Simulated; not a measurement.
This session for an active-space calculation of CH₄BCl, SMILES BCCl with the program, Python API holds a mistake.

Notebook, run cell by cell (the value of a cell's last expression is shown):

In [1]:
```python
import dft as az
```

In [2]:
```python
BASIS = "6-31G*"
```

In [3]:
```python
GEOMETRY = """
B    -0.65750   -0.05400   -0.61140
C     0.44620   -0.14870    0.45590
Cl    1.28020    1.40220    0.61740
H    -1.31370   -0.93020   -0.87570
H    -0.89350    1.00700   -1.20150
H     1.16430   -0.91450    0.13190
H     0.03530   -0.42970    1.43760
"""
```

In [4]:
```python
mol = az.Crystal.molecule()
for line in GEOMETRY.strip().splitlines():
    symbol, *xyz = line.split()
    mol = mol.atom(symbol, [float(v) for v in xyz])
```

In [5]:
```python
model = (
    mol.calculation()
    .basis(gaussian=BASIS)
    .correlation(active_electrons=4, active_orbitals=4)
)
for method in ["sc_nevpt2"]:
    report = (model if method is None else model.correlation(method)).run().report
    space = report["configurations"]
    state = space["states"][0]
    print(method or "casscf", f"total {report['etot'] / 27.211386246:.6f} Ha, active-space state {state['energy']['hartree']:.6f} Ha, mean field {report['reference_energy_ev'] / 27.211386246:.6f} Ha")
    print("  determinants", state["n_determinants"], " natural occupations", [round(n, 3) for n in space["natural_occupations"]])
print("effectively unpaired electrons, sum of min(n, 2 - n):", round(sum(min(n, 2 - n) for n in space["natural_occupations"]), 3))
```
```text
Traceback (most recent call last):
  File "<cell 5>", line 10, in <module>
    print(method or "casscf", f"total {report['etot'] / 27.211386246:.6f} Ha, active-space state {state['energy']['hartree']:.6f} Ha, mean field {report['reference_energy_ev'] / 27.211386246:.6f} Ha")
                                       ~~~~~~^^^^^^^^
KeyError: 'etot'
```

What is wrong, and how is it mended?

The fault: the report has no such key (the free energy stands under free_energy_ev). The correction:

```diff
--- before
+++ after
@@
     state = space["states"][0]
-    print(method or "casscf", f"total {report['etot'] / 27.211386246:.6f} Ha, active-space state {state['energy']['hartree']:.6f} Ha, mean field {report['reference_energy_ev'] / 27.211386246:.6f} Ha")
+    print(method or "casscf", f"total {report['free_energy_ev'] / 27.211386246:.6f} Ha, active-space state {state['energy']['hartree']:.6f} Ha, mean field {report['reference_energy_ev'] / 27.211386246:.6f} Ha")
     print("  determinants", state["n_determinants"], " natural occupations", [round(n, 3) for n in space["natural_occupations"]])
```

Run as a notebook:

(earlier cells as before)

```python
model = (
    mol.calculation()
    .basis(gaussian=BASIS)
    .correlation(active_electrons=4, active_orbitals=4)
)
for method in ["sc_nevpt2"]:
    report = (model if method is None else model.correlation(method)).run().report
    space = report["configurations"]
    state = space["states"][0]
    print(method or "casscf", f"total {report['free_energy_ev'] / 27.211386246:.6f} Ha, active-space state {state['energy']['hartree']:.6f} Ha, mean field {report['reference_energy_ev'] / 27.211386246:.6f} Ha")
    print("  determinants", state["n_determinants"], " natural occupations", [round(n, 3) for n in space["natural_occupations"]])
print("effectively unpaired electrons, sum of min(n, 2 - n):", round(sum(min(n, 2 - n) for n in space["natural_occupations"]), 3))
```

    sc_nevpt2 total -524.661212 Ha, active-space state -524.368461 Ha, mean field -524.332907 Ha
      determinants 36  natural occupations [1.981, 1.974, 0.026, 0.018]
    effectively unpaired electrons, sum of min(n, 2 - n): 0.089

Reading the output:
- Total energies depend on the basis set; only differences at equal settings carry meaning.
- The geometry is a force-field or estimated start, not a minimum of this method, and the basis set is short of its limit. The active space starts as a window about the frontier orbitals and is then optimised, not chosen by chemistry.
- The whole script took 2.7 s on 1 thread of Arm Neoverse V2, on a shared host, peak memory 0.16 GiB.

(Lines on the test bed's own set-up are left out of the output.)
